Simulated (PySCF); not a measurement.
Bonds (- single, = double, # triple, : aromatic): C1=C2 1.328 Å, C2-O3 1.373 Å, O3-C4 1.345 Å, C4=O5 1.194 Å. C1 carries H6, H7; C2 carries H8; C4 carries H9. H6 is cis to O3; H7 is trans to O3.

- PBE0-D3(BJ)/def2-SVP geometry
- GIAO CAM-B3LYP/pcSseg-2 shieldings
- program: PySCF 2.14
- in vacuum, non-relativistic, single conformer

Scale: TMS for 13C and 1H; 17O vs H2O (reference shieldings calculated alike).

```json
{"atoms": "H9", "nucleus": "1H", "count": "1", "δ (ppm)": "?"}
{"atoms": "O5", "nucleus": "17O", "count": "1", "δ (ppm)": "?"}
{"atoms": "C4", "nucleus": "13C", "count": "1", "δ (ppm)": "167.0"}
{"atoms": "H7", "nucleus": "1H", "count": "1", "δ (ppm)": "4.82"}
{"atoms": "C1", "nucleus": "13C", "count": "1", "δ (ppm)": "107.2"}
{"atoms": "O3", "nucleus": "17O", "count": "1", "δ (ppm)": "?"}
{"atoms": "H6", "nucleus": "1H", "count": "1", "δ (ppm)": "5.23"}
{"atoms": "C2", "nucleus": "13C", "count": "1", "δ (ppm)": "153.1"}
{"atoms": "H8", "nucleus": "1H", "count": "1", "δ (ppm)": "8.08"}
```

Complete the table.

Results:


- H9: 7.94 ppm, hydrogen on an ester carbonyl carbon
- O5: 439.0 ppm, ester carbonyl oxygen
- O3: 258.6 ppm, ester alkoxy oxygen

Shifts are as computed, not scaled to solution data. Of 1211 compounds with measured shifts, 218 miss one by over three times the rms of a fit or turn the order of signals round; such compounds aren't used in these exercises. Unscaled 17O shifts of doubly bonded oxygen tend to come out too high, by tens of ppm or more. Experimental scales use liquid or dissolved standards, which lie at an offset from isolated H2O (liquid H2O: subtract about 36 ppm).

Run time: the CAM-B3LYP/pcSseg-2 NMR shielding run behind this (9 atoms in its input) took 25 s (wall time) on one thread (processor not recorded).
